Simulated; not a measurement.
# C3H5FO, SMILES O=CCCF: vertical energies of changing the electron count

Computed with the Python package of the program (0.2.0).

The script reads `c3h5fo.xyz`:
```text
10

O     1.37440   -1.51550    0.10630
C     1.33300   -0.29960    0.26220
C     0.17520    0.57260   -0.14030
C    -1.12430   -0.19850   -0.15810
F    -1.54660   -0.36550    1.12600
H     2.21330    0.24130    0.65020
H     0.11120    1.39190    0.58290
H     0.40450    0.98710   -1.12660
H    -1.04100   -1.18460   -0.62350
H    -1.89960    0.37080   -0.67880
```

Run as a notebook:

In [1]:
```python
import dft as az
```

In [2]:
```python
def energy(molecule, charge=0, unpaired=0):
    calc = (
        molecule.calculation()
        .basis(gaussian='cc-pVDZ')
        .functional('pbe0')
    )
    if charge:
        calc = calc.charge(charge)
    if unpaired:
        calc = calc.spin('collinear', total=unpaired)
    return calc.run(threads=1).report['free_energy_ev']
```

In [3]:
```python
system = az.Crystal.molecule_from_extxyz('c3h5fo.xyz')
```

In [4]:
```python
parent = energy(system, 0, 0)
cation = energy(system, 1, 1)
print(f'E(N)   = {parent:.5f} eV')
print(f'E(N-1) = {cation:.5f} eV  (1 unpaired)')
print(f'vertical ionisation energy {cation - parent:.3f} eV')
```
```text
E(N)   = -7947.61251 eV
E(N-1) = -7937.61675 eV  (1 unpaired)
vertical ionisation energy 9.996 eV
```

At this unrelaxed geometry removing an electron costs 10.00 eV.

Total energies depend on the basis set; only differences at equal settings carry meaning. The geometry is a force-field or estimated start, not a minimum of this method, and the basis set is short of its limit. All parts are taken at fixed geometry, without zero-point energy. At an unrelaxed start these energies can be a whole eV from those at the minimum, and a small affinity can change sign. The whole script took 12 s on 1 thread of Arm Neoverse V1 (shared host), peak memory 0.28 GiB.
